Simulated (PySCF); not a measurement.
Species: C3H7N.
Geometry (GFN2-xTB, Å), atoms numbered from 1 in this order:
```xyz
11
C3H7N angstrom
C     -1.3632   -0.2015   -0.1927
C     -0.0649    0.5653    0.0463
C      1.0518   -0.3573    0.4364
N      2.2126   -0.4199   -0.0295
H     -1.6530   -0.7493    0.7012
H     -2.1662    0.4841   -0.4529
H     -1.2397   -0.9125   -1.0069
H      0.2125    1.1300   -0.8483
H     -0.2125    1.2770    0.8647
H      0.8162   -1.0609    1.2317
H      2.4117    0.2476   -0.7760
```

The closed-shell ground state was solved at several levels (PySCF, density fitting, gas phase, non-relativistic).

```csv
level,basis functions,total energy (Eh),HOMO (eV),LUMO (eV),gap (eV),dipole (D)
B3LYP/def2-SVPD,136,-173.1522,-7.08,-0.35,6.73,2.54
B3LYP/pcJ-1,178,-173.2797,-6.97,-0.11,6.86,2.48
```

Estimate the row for PBE0/pcSseg-1, a basis of 103 functions; the other rows only guide the guess.

Total energy -173.0296 Eh, HOMO -7.23 eV, LUMO 0.14 eV, gap 7.37 eV, dipole 2.51 D.

Over all these levels, which gives the widest orbital gap and which the narrowest?

PBE0/pcSseg-1 (global hybrid, 25 % exact exchange) has the widest, 7.37 eV, and B3LYP/def2-SVPD (global hybrid, 20 % exact exchange) the narrowest, 6.73 eV. Functional and basis both differ between the two, so the spread mixes both effects.

How far do the dipole and the HOMO energy spread over the levels?

The dipole runs from 2.48 to 2.54 D (mean 2.51 D) and the HOMO from -7.23 to -6.97 eV.

One conformer stands for the species.

Wall-clock times with 11 atoms in the input: PBE0/pcSseg-1 NMR shielding, 7.9 s; TDDFT B3LYP/def2-SVPD, 8.4 s; B3LYP/pcJ-1 indirect spin-spin coupling, 15 s. They ran on one thread (processor not recorded). The times give a sense of scale, and aren't a controlled comparison.
